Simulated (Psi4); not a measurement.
**Si2H3F (SMILES F[Si][SiH3]): UCAM-B3LYP/def2-SVPD**

Aim: the vertical ionisation energy of Si2H3F at UCAM-B3LYP/def2-SVPD, from 2 runs. 

The results are computed with Psi4 1.11.

### Step 1. The structure to begin with

Si2H3F: 6 atoms, total charge 0, spin state triplet. SMILES: `F[Si][SiH3]`. The coordinates come from a GFN2-xTB relaxation.

Bond lengths: F1–Si2 1.664 Å, Si2–Si3 2.271 Å, Si3–H4 1.471 Å, Si3–H5 1.463 Å, Si3–H6 1.471 Å. Angles: F1–Si2–Si3 109.4°, Si2–Si3–H4 116.3°, Si2–Si3–H5 100.6°, Si2–Si3–H6 116.1°, H4–Si3–H5 109.3°, H4–Si3–H6 104.9°, H5–Si3–H6 109.4°.

### Step 2. Energy and gradient at UCAM-B3LYP/def2-SVPD

fh3si2.inp reads:

```
memory 1600 MB

molecule {
  0 3
  F      0.57750030    -4.28005960     2.37274012
  Si     2.23507357    -2.19280040     0.70373401
  Si    -0.33419807     1.02065998    -0.51547949
  H     -2.45076691     0.34007511    -2.18471237
  H      1.45756466     2.60171824    -1.90688484
  H     -1.48517356     2.51042557     1.53060257
  units au
  symmetry c1
  no_reorient
  no_com
}

set globals {
  basis def2-SVPD
  reference uks
  puream true
  e_convergence 1e-09
  d_convergence 1e-08
  scf_type pk
  dft_radial_points 99
  dft_spherical_points 590
  maxiter 200
}

E, wfn = gradient('cam-b3lyp', return_wfn=True)
oeprop(wfn, 'MULLIKEN_CHARGES', 'MAYER_INDICES', 'QUADRUPOLE')
```

Started as:

```
$ psi4 -i fh3si2.inp -o fh3si2.out -n 1
```

fh3si2.out:

```text
[...]
  Running in c1 symmetry.
[...]
  Nuclear repulsion =  132.965292049810330
[...]
  Multiplicity = 3
[...]
  Nalpha       = 21
  Nbeta        = 19
[...]
    Number of basis functions: 95
[...]
   @UKS iter   1:  -680.23951894511038   -5.33424e-01   4.16554e-03 DIIS/ADIIS
[...]
   @UKS iter  12:  -680.31055646241282   -1.92131e-11   8.66140e-09 DIIS
[...]
   @S^2 Observed:                2.004322610E+00
[...]
  @UKS Final Energy:  -680.31055646241282
   => Energetics <=
    Nuclear Repulsion Energy =            132.9652920498103299
    One-Electron Energy =               -1207.4552298170924587
    Two-Electron Energy =                 434.4910587795363313
    DFT Exchange-Correlation Energy =     -40.3116774746671211
    Empirical Dispersion Energy =           0.0000000000000000
    VV10 Nonlocal Energy =                  0.0000000000000000
    Total Energy =                       -680.3105564624128192
[...]
  -Total Gradient:
     Atom            X                  Y                   Z
    ------   -----------------  -----------------  -----------------
       1       -0.004985275632     0.000224142154     0.001192664836
       2        0.000273239277     0.014688414116    -0.008693149775
       3        0.007503931724    -0.013830207256     0.006090476571
       4        0.002991007343     0.006527800607     0.004893581357
       5       -0.005250169321    -0.006286015127     0.005029117410
       6       -0.000521747278    -0.001376294918    -0.008484775763
[...]
 Multipole Moments:
 ------------------------------------------------------------------------------------
     Multipole            Electronic (a.u.)      Nuclear  (a.u.)        Total (a.u.)
 ------------------------------------------------------------------------------------
 L = 1.  Multiply by 2.5417464519 to convert [e a0] to [Debye]
 Dipole X            :        -29.1343578           29.3313839            0.1970261
 Dipole Y            :         49.9563046          -49.4782834            0.4780212
 Dipole Z            :        -21.7637529           21.4292297           -0.3345232
 Magnitude           :                                                    0.6158160
 L = 2.  Multiply by 1.3450342976 to convert [e a0^2] to [Debye ang]
 Quadrupole XX       :       -108.5843414           84.8394440          -23.7448973
 Quadrupole XY       :         95.4443030          -96.4057307           -0.9614277
[...]
  Mulliken Charges: (a.u.)
   Center  Symbol    Alpha    Beta     Spin     Total
       1     F     4.82234  4.77383  0.04851 -0.59617
       2    SI     7.50730  5.88681  1.62049  0.60588
       3    SI     7.47147  7.20544  0.26603 -0.67690
       4     H     0.40755  0.36800  0.03955  0.22446
       5     H     0.38387  0.39793 -0.01407  0.21820
       6     H     0.40747  0.36799  0.03948  0.22454
   Total alpha = 21.00000, Total beta = 19.00000, Total charge = -0.00000
  Mayer Bond Indices:
[...]
```

It took 34 s on 1 thread of Intel Xeon 6975P-C (Granite Rapids), shared host; peak memory 0.85 GiB.

### Step 3. The doublet cation: a single-point energy at UCAM-B3LYP/def2-SVPD

job.inp reads:

```
memory 1600 MB

molecule mol {
  1 2
  F      0.305600    -2.264910     1.255600
  Si     1.182750    -1.160380     0.372400
  Si    -0.176850     0.540110    -0.272780
  H     -1.296890     0.179960    -1.156100
  H      0.771310     1.376770    -1.009080
  H     -0.785920     1.328460     0.809960
  symmetry c1
}

set {
  basis                def2-SVPD
  reference            uks
  puream               true
  e_convergence        1e-09
  d_convergence        1e-08
  scf_type             pk
  dft_radial_points    99
  dft_spherical_points 590
  maxiter              200
}

E, wfn = energy("cam-b3lyp", return_wfn=True)
```

Started as:

```
$ psi4 -n 1 job.inp job.out
```

job.out:

```text
[...]
  Running in c1 symmetry.
[...]
  Nuclear repulsion =  132.965292027693152
[...]
  Multiplicity = 2
[...]
  Nalpha       = 20
  Nbeta        = 19
[...]
    Number of basis functions: 95
[...]
   @UKS iter   1:  -679.94122488428866   -2.35128e-01   4.21019e-03 ADIIS/DIIS
[...]
   @UKS iter  13:  -680.02670788894363   -2.61480e-12   4.93615e-09 DIIS
[...]
   @S^2 Observed:                7.557793630E-01
[...]
    Orbital Energies [Eh]
    ---------------------
    Alpha Occupied:
       1A    -66.552614     2A    -66.415488     3A    -25.012542
       4A     -5.710649     5A     -5.588944     6A     -4.075691
       7A     -4.072565     8A     -4.070051     9A     -3.954635
      10A     -3.948774    11A     -3.948636    12A     -1.480874
      13A     -0.899290    14A     -0.824403    15A     -0.751152
      16A     -0.744352    17A     -0.708548    18A     -0.627226
      19A     -0.627106    20A     -0.562821
    Alpha Virtual:
      21A     -0.319300    22A     -0.207783    23A     -0.141287
      24A     -0.126112    25A     -0.117686    26A     -0.105414
[...]
  @UKS Final Energy:  -680.02670788894363
   => Energetics <=
    Nuclear Repulsion Energy =            132.9652920276931525
    One-Electron Energy =               -1197.7961554805513060
    Two-Electron Energy =                 424.9367794168088608
    DFT Exchange-Correlation Energy =     -40.1326238528943549
    Empirical Dispersion Energy =           0.0000000000000000
    VV10 Nonlocal Energy =                  0.0000000000000000
    Total Energy =                       -680.0267078889437471
[...]
 Multipole Moments:
 ------------------------------------------------------------------------------------
     Multipole            Electronic (a.u.)      Nuclear  (a.u.)        Total (a.u.)
 ------------------------------------------------------------------------------------
 L = 1.  Multiply by 2.5417464519 to convert [e a0] to [Debye]
 Dipole X            :          3.0230449           -2.2961328            0.7269121
 Dipole Y            :         -5.5548491            6.2376681            0.6828190
 Dipole Z            :          2.4770553           -3.0727639           -0.5957086
 Magnitude           :                                                    1.1616849
[...]
```

It took 30 s on 1 thread of Intel Xeon 6975P-C (Granite Rapids), shared host; peak memory 0.85 GiB.

### Step 4. Summary of results

Level: UCAM-B3LYP/def2-SVPD.

```
                                          quantity          value
                      triplet Si2H3F: total energy  -680.31056 Eh
                     triplet Si2H3F: dipole moment         1.57 D
triplet Si2H3F: HOMO energy (highest over α and β)       -6.72 eV
 triplet Si2H3F: LUMO energy (lowest over α and β)       -3.02 eV
                              triplet Si2H3F: ⟨S²⟩          2.004
          triplet Si2H3F: largest force on an atom     0.878 eV/Å
                      doublet cation: total energy  -680.02671 Eh
doublet cation: HOMO energy (highest over α and β)      -15.32 eV
 doublet cation: LUMO energy (lowest over α and β)       -9.62 eV
                              doublet cation: ⟨S²⟩          0.756
vertical ionisation energy (to the doublet cation)       7.724 eV
```

What this shows: Removing an electron at fixed nuclei costs 7.72 eV (745 kJ/mol). The largest force (triplet Si2H3F) is 0.88 eV/Å: the shape isn't a stationary point for this species at this level.
